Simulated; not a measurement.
Saddle point of C₂H₃Cl₂F, closed shell (C₂H₃Cl₂F (FC(Cl)CCl) → C₂H₂Cl₂ (ClC=CCl) + HF; bonds formed: F1–H8; bonds broken: F1–C2, C5–H8), PBE0-D4/def2-TZVP structure:

```tsv
atom	x (Å)	y (Å)	z (Å)
F1	-1.5378	-0.7207	-0.5291
C2	0.3446	-0.5919	-0.1584
H3	0.5842	-0.8081	-1.1910
Cl4	0.5882	-1.8634	0.9243
C5	0.1579	0.7206	0.3126
Cl6	0.5993	2.0235	-0.7586
H7	0.3316	0.9261	1.3612
H8	-1.0678	0.3141	0.0389
```

Energies are electronic, without zero-point energy. Barriers and step energies count from the start structure reached by relaxing down the imaginary mode; all methods use the PBE0-D4 structures, on which another method's saddle can fall below an end. Basis: def2-TZVPP, with def2-QZVPP for the basis limit; cores frozen in the correlated methods. B3LYP uses VWN-RPA correlation. Extrapolation: Hartree–Fock as exp(−7.88 √X), correlation as X^−2.97.

| method | barrier (kJ/mol) | step energy (kJ/mol) |
| --- | --- | --- |
| SPW92 | ? | 81.6 |
| PBE-D4 | 242.2 | 58.1 |
| BLYP-D4 | 241.8 | 45.9 |
| r2SCAN-D4 | 265.9 | 69.0 |
| B97M-V | 280.4 | 68.7 |
| PBE0-D4 | 280.1 | 70.1 |
| B3LYP-D4 | 272.4 | 57.4 |
| r2SCAN0-D4 | 292.9 | 75.6 |
| BHLYP-D4 | 312.4 | 72.7 |
| CAM-B3LYP-D4 | 285.5 | 70.6 |
| wB97X-V | 294.2 | 80.5 |
| wB97M-V | ? | 70.3 |
| B2PLYP | 280.0 | 58.1 |
| PBE-QIDH | 299.9 | 73.3 |
| RPA on PBE | 286.9 | 62.9 |
| HF | 364.2 | 77.5 |
| MP2 | ? | 54.8 |
| CCSD | 313.5 | 63.4 |
| CCSD(T) | 296.1 | 59.1 |

Task: Fill in the withheld barriers. (An estimate is asked for; the value comes from the calculation.)

Result: Computed: MP2 291.7; wB97M-V 285.0; SPW92 237.4 kJ/mol. Each is the energy of the saddle less that of the start structure, by the same method.

For comparison, the barrier by CCSD(T) at an estimated basis limit (MP2 extrapolated from triple and quadruple zeta, plus CCSD(T) − MP2 in triple zeta) is 293.0 kJ/mol.

T1 diagnostic: at most 0.019.

For scale, one of the runs: CCSD(T)/def2-TZVPP, 219 basis functions (an equivalent command: `dft run in.yaml --threads 4`). Time: 81 s of wall clock on 4 CPU threads; the host was shared. Peak host memory: 3.4 GiB.
